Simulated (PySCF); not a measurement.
# Unknown compound

The spectra below were simulated for a compound C₄H₆N₂.

$^{1}$H NMR (400 MHz, computed): δ 8.01 (br s, 1H), 7.09 (m, 1H), 6.89 (m, 1H), 2.49 (s, 3H).

$^{13}$C{$^{1}$H} NMR (computed): δ 144.8, 133.9, 118.9, 16.2.

All values are calculated (PySCF): structure optimised with GFN2-xTB, σ from GIAO-PBE0/pcSseg-1. No relativistic terms, no solvent, one conformer, equivalent nuclei averaged.

δ = σ(ref) − σ, references computed at the same level: $^{1}$H (σ = 31.72 ppm) and $^{13}$C (σ = 186.93 ppm) vs TMS.

**Question.** Choose the structure that fits.
A. Cn1ccnc1
B. Cc1ncc[nH]1
C. Cc1cc[nH]n1
D. Cn1cccn1

**Answer.** B. 

- Rings plus π bonds: 3 (1 ring in the answer).
- 4 carbon signals for 4 carbons: no two carbons are equivalent.
- Carbon types of the structure: 1 × C, 2 × CH, 1 × CH3, leaving 1 H on heteroatoms.
- δC 144.8: substituted aromatic carbon next to a ring nitrogen.
- δC 133.9, 118.9: aromatic CH next to a ring nitrogen.
- δC 16.2: methyl carbon on an aromatic ring; a saturated carbon with 1 carbon neighbour and no heteroatom attached.
- δH 7.09, 6.89: hydrogen on an aromatic CH next to a ring nitrogen; aromatic region.
- δH 2.49: hydrogen on a methyl carbon on an aromatic ring; benzylic-type position, deshielded by the ring.

The others: Cn1cccn1 would give 4 signals for carbon-bound and other non-exchanging H, not 3; Cn1ccnc1 would give 4 signals for carbon-bound and other non-exchanging H, not 3; Cc1cc[nH]n1 has carbons computed at 152.0, 131.4, 110.1, 15.9.

The OH or NH signal is concentration- and solvent-dependent in practice; the value given is the gas-phase one. Shifts are as computed. Against solution values, carbons near 30 ppm lie about +3 ppm off and those near 130 ppm about +5 ppm. Of 1211 compounds with measured shifts, 218 miss one by over three times the rms of a fit or turn the order of signals round; such compounds aren't used in these exercises. No couplings were computed; multiplicities are counted from neighbouring protons, with m where these are inequivalent, close in shift, in a saturated or five-membered ring or joined by F or P, and br s for small geminal =CH2 splittings.

Run times: 4 timed runs behind this (PBE0/pcSseg-1 NMR shielding; inputs of 12 atoms) took 11 to 13 s of wall time each, on one thread of Arm Neoverse V1 (where recorded). Some hosts were shared with other jobs, which can slow a run.
